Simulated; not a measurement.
Input and output for `O=S1(=O)CC1`.

```yaml
crystal:
  periodic: [false, false, false]
  atoms:
    - {symbol: O, position_ang: [1.093853, -1.120684, 1.158124]}
    - {symbol: S, position_ang: [0.508993, -0.777189, 0.026419]}
    - {symbol: O, position_ang: [0.624871, -1.503612, -1.068881]}
    - {symbol: C, position_ang: [0.323906, 0.786305, -0.203423]}
    - {symbol: C, position_ang: [-0.856149, 0.026357, 0.175784]}
    - {symbol: H, position_ang: [0.696398, 1.398277, 0.489674]}
    - {symbol: H, position_ang: [0.352465, 1.117517, -1.143168]}
    - {symbol: H, position_ang: [-1.544142, -0.103836, -0.533693]}
    - {symbol: H, position_ang: [-1.200205, 0.176865, 1.099154]}
basis:
  gaussian: {orbitals: cc-pVDZ}
hamiltonian: {xc: {name: HF}}
correlation: {method: mp2}
output: {forces: true}
```

```sh
$ dft run in.yaml --threads 2 --pin off --events-out ev --progress --plain --max-ram 22528MiB --backend cpu
```

It prints (some lines left out):

```
Functional definition: HF
880 factors; integrals over basis functions are off by at most 7.3e-4 eV
mean field evaluation 1: about -17004.3034 eV, gradient 4.9e1 eV
mean field evaluation 2: about -17004.4826 eV, gradient 4.9e1 eV
mean field evaluation 4: about -17008.7720 eV, gradient 4.0e0 eV
mean field evaluation 8: about -17008.8203 eV, gradient 1.9e-4 eV
mean field -17008.82033438 eV, -625.0626182960 hartree, gradient 1.4e-6 eV, S^2 0.000000; 0 other end points of the search recorded, 0 dependent functions left out
9 core orbitals not correlated: weight in the atoms' cores, before any rotation towards them, 1.000 or more for the frozen orbitals, at most 0.000 for the correlated occupied ones
reference -17008.82033438 eV, -625.0626182960 hartree; 15, 15 occupied and 70, 70 virtual orbitals, 880 factors
second order -20.52972055 eV of doubles, -0.00000000 eV of singles
Total energy: -17029.35005493 eV, -625.8170716105 hartree
Atom 0 at     1.093853    -1.120684     1.158124 Å, force     6.917761    -4.014298    13.483254 eV/Å
Atom 1 at     0.508993    -0.777189     0.026419 Å, force    -2.578606     3.937091    -0.133795 eV/Å
Atom 2 at     0.624871    -1.503612    -1.068881 Å, force     1.328950    -8.577513   -13.055068 eV/Å
Atom 3 at     0.323906     0.786305    -0.203423 Å, force     1.010942     3.294546    -0.779205 eV/Å
Atom 4 at    -0.856149     0.026357     0.175784 Å, force    -3.446232     0.423964     0.652705 eV/Å
Atom 5 at     0.696398     1.398277     0.489674 Å, force     1.645277     2.946475     3.064123 eV/Å
Atom 6 at     0.352465     1.117517    -1.143168 Å, force     0.108722     1.692158    -4.231301 eV/Å
Atom 7 at    -1.544142    -0.103836    -0.533693 Å, force    -3.261705    -0.478319    -3.148080 eV/Å
Atom 8 at    -1.200205     0.176865     1.099154 Å, force    -1.725110     0.775894     4.147367 eV/Å
Dipole moment:    -0.393026     0.600094    -0.020421 e Å
```

It took 1.5 s on 2 threads of an AMD EPYC 7R13 on a shared host, with 0.42 GiB of host memory at the peak.
